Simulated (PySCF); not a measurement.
NMR data simulated for an unnamed compound:

¹H NMR (300 MHz, computed): δ 6.92 (m, 1H), 4.09 (m, 1H), 4.06 (m, 1H), 3.64 (q, 2H), 1.30 (t, 3H).

¹³C{¹H} NMR (computed): δ 161.6 (CH), 86.6 (CH2), 66.3 (CH2), 16.9 (CH3).

PySCF 2.14 calculation with σ from GIAO-B97-2/pcSseg-2 and structure optimised with PBE0-D3(BJ)/def2-TZVP; one conformer, no solvent, fast rotation and ring inversion assumed for equivalent nuclei, non-relativistic.

Chemical shifts δ = σref − σ; ¹H (σ = 31.64 ppm) and ¹³C (σ = 185.38 ppm) against TMS, all at this level.

Which of these does the molecule contain: a non-aromatic C=C double bond, an aldehyde, an OH group, a CH3CH2 unit, a (CH3)2CH unit, a vinyl group CH=CH2?

## Answers


- A non-aromatic C=C double bond: yes.
- An aldehyde: no.
- An OH group: no.
- A CH3CH2 unit: yes (δC 16.9, 66.3; δH 1.30 (t), 3.64 (q)).
- A (CH3)2CH unit: no.
- A vinyl group CH=CH2: yes (δC 86.6, 161.6; δH 4.06 (m), 4.09 (m), 6.92 (m)).

The data belong to ethyl vinyl ether, C$_{4}$H$_{8}$O; they needn't prove each group on their own.

Carbon signals by region: 1 in the far downfield region (above 160 ppm), 2 at 50–100 ppm, 1 below 50 ppm. Above 160 ppm: 161.6, alkene carbon bearing oxygen.

Shifts are as computed. Against solution values, carbons near 30 ppm lie about +3 ppm off and those near 130 ppm about +7 ppm. Of 1309 compounds with measured shifts, 239 miss one by over three times the rms of a fit or turn the order of signals round; such compounds aren't used in these exercises. Multiplicities follow the n + 1 count of equivalent neighbours, as no J values were calculated; m marks all less simple cases, F and P coupling included.

Timing: the B97-2/pcSseg-2 NMR shielding run behind this (13 atoms in its input) needed 75 s of wall time on 2 threads of Intel Xeon at 2.5 GHz, with a peak memory of 2 GiB. The host was shared with other jobs, which can slow a run.
